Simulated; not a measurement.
Two isomers of C2H3NS: A = `N=CC=S`, B = `NC=C=S`.

Calculated with an electronic-structure code (gas phase, PBE0-D4/def2-TZVP geometries, no zero-point term in ΔE). CCSD(T)/CBS adds triple-zeta CCSD(T) − MP2 to the extrapolated MP2 energy (def2 sets, frozen cores). Functionals use def2-TZVPP. Each species was taken in one conformer, which may not be the lowest.

A:

```xyz
7

N    -0.1631    1.3913    0.6581
C    -0.4075    0.5351   -0.2391
C     0.1577   -0.8339   -0.3088
S     1.1861   -1.4594    0.7587
H     0.4942    0.9878    1.3379
H    -1.0934    0.8067   -1.0444
H    -0.1741   -1.4277   -1.1625
```

B:

```xyz
7

N     1.038   -0.099    0.559
C    -0.174    0.449    0.102
C    -1.165   -0.211   -0.447
S    -2.360   -1.008   -1.050
H     1.151   -1.067    0.294
H     1.839    0.431    0.241
H    -0.329    1.506    0.300
```

Question: Which is lower in electronic energy at CCSD(T)/CBS, and by how much? (Estimate.)

Answer: The calculation gave: A, by 31.0 kJ/mol.

Question: Give E(B) − E(A) in kJ/mol with HF/def2-TZVPP, B2PLYP, CCSD/def2-TZVPP, LDA (SPW92), CCSD(T)/def2-TZVPP, CCSD(T)/def2-SVP, r2SCAN-D4. (Estimate.)

Answer: Computed: HF/def2-TZVPP 31.2, B2PLYP 22.3, CCSD/def2-TZVPP 33.7, LDA (SPW92) 1.5, CCSD(T)/def2-TZVPP 34.8, CCSD(T)/def2-SVP 46.4, r2SCAN-D4 11.8. None reverses the order clearly.

Question: Does the order hold for the free energy at 298.15 K (harmonic terms from PBE0-D4)? (Best estimate.)

Answer: The calculation gave: Yes: G(B) − G(A) = +31.1 kJ/mol, for one conformer each.

Largest T1 diagnostic: 0.016.

At CCSD(T), def2-SVP lies +15.3 kJ/mol from the extrapolated value and def2-TZVPP +3.8 kJ/mol. From BLYP to BHLYP (50 % exact exchange), in def2-TZVPP and without D4, E(B) − E(A) moves by +6.1 kJ/mol.

Wall-clock times of runs on species here (7 atoms): CCSD(T)/def2-SVP single point (2 runs), 2 to 2.2 s each; PBE0-D4/def2-TZVPP single point (2 runs), 2.1 to 2.5 s each; r2SCAN-D4/def2-TZVPP single point (2 runs), 4.4 to 4.5 s each; PBE0-D4/def2-TZVP relaxation (2 runs), 19 to 26 s each; CCSD(T)/def2-TZVPP single point (2 runs), 31 to 39 s each; PBE0-D4/def2-TZVP vibrational analysis (2 runs), 78 to 80 s each. They ran on 2 threads of Arm Neoverse V1 or Intel Xeon Platinum 8488C. The hosts were shared with other jobs. The program was a development build.
